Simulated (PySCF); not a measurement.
Molecule: `CN(C)C#N`, C₃H₆N₂.

Atom-mapped SMILES (the numbers label the heavy atoms): `[CH3:1][N:2]([CH3:3])[C:4]#[N:5]`; H(Xn) means a hydrogen on atom n.

Geometry PBE0-D3(BJ)/def2-SVP throughout; GIAO in PySCF, gas phase, one conformer, non-relativistic; equivalent atoms averaged; functional PBE0.

(1) How do the shifts δ (against TMS, NH3 at the same level) depend on the basis set? (ppm; last column core-seconds on shared hosts with different chips, so compare them loosely)

(2) Which nucleus moves most, in ppm?

(3) Taking the largest basis, pcSseg-2 (264 functions), as the yardstick, rank the others by their worst heavy-atom deviation.

Results:

(1) 
| basis set | functions | C4 | C1/C3 | N5 | N2 | H(C1)/H(C3) | core-s |
| --- | --- | --- | --- | --- | --- | --- | --- |
| STO-3G | 31 | 87.1 | 38.8 | 192.6 | 6.2 | 2.08 | 2.1 |
| 6-31G | 57 | 111.5 | 38.7 | 216.9 | 17.6 | 2.79 | 3.8 |
| pcSseg-0 | 57 | 130.3 | 42.8 | 259.1 | 16.9 | 2.75 | 2.9 |
| 6-31G* | 82 | 105.3 | 38.0 | 209.9 | 17.4 | 2.53 | 5.2 |
| def2-SVP | 100 | 109.5 | 37.5 | 230.3 | 24.4 | 2.38 | 5.9 |
| cc-pVDZ | 100 | 110.3 | 38.9 | 228.5 | 31.8 | 2.46 | 5.7 |
| pcSseg-1 | 115 | 122.3 | 40.4 | 250.6 | 34.7 | 2.59 | 9.6 |
| aug-cc-pVDZ | 169 | 115.5 | 38.3 | 224.1 | 27.8 | 2.72 | 11 |
| 6-311+G(2d,p) | 171 | 120.8 | 39.3 | 235.1 | 31.1 | 2.62 | 13 |
| def2-TZVP | 191 | 120.8 | 40.3 | 241.3 | 33.7 | 2.61 | 15 |
| cc-pVTZ | 234 | 119.9 | 40.0 | 240.7 | 34.9 | 2.60 | 18 |
| IGLO-III | 235 | 123.1 | 41.1 | 241.6 | 30.8 | 2.65 | 17 |
| pcSseg-2 | 264 | 124.3 | 41.8 | 245.1 | 31.5 | 2.64 | 17 |

(2) N5 (nitrile nitrogen): from 192.6 ppm with STO-3G to 259.1 ppm with pcSseg-0. The smallest spread is 0.71 ppm, at H(C1)/H(C3). Proton shifts span only some 12 ppm, so a few tenths of a ppm matter as much there as several ppm in carbon.

(3) IGLO-III 3.5 ppm (235 functions), def2-TZVP 3.8 ppm (191 functions), cc-pVTZ 4.5 ppm (234 functions), pcSseg-1 5.5 ppm (115 functions), 6-311+G(2d,p) 10.0 ppm (171 functions), pcSseg-0 14.6 ppm (57 functions), def2-SVP 14.9 ppm (100 functions), cc-pVDZ 16.6 ppm (100 functions), aug-cc-pVDZ 21.0 ppm (169 functions), 6-31G 28.2 ppm (57 functions), 6-31G* 35.2 ppm (82 functions), STO-3G 52.5 ppm (31 functions).

A small basis that lands close on one nucleus may do so by chance; judge by the trend and by all nuclei.

Hardware used for the timed runs behind this: one thread of Arm Neoverse V2 or Intel Xeon 6975P-C (where recorded). Some machines were shared with other jobs.
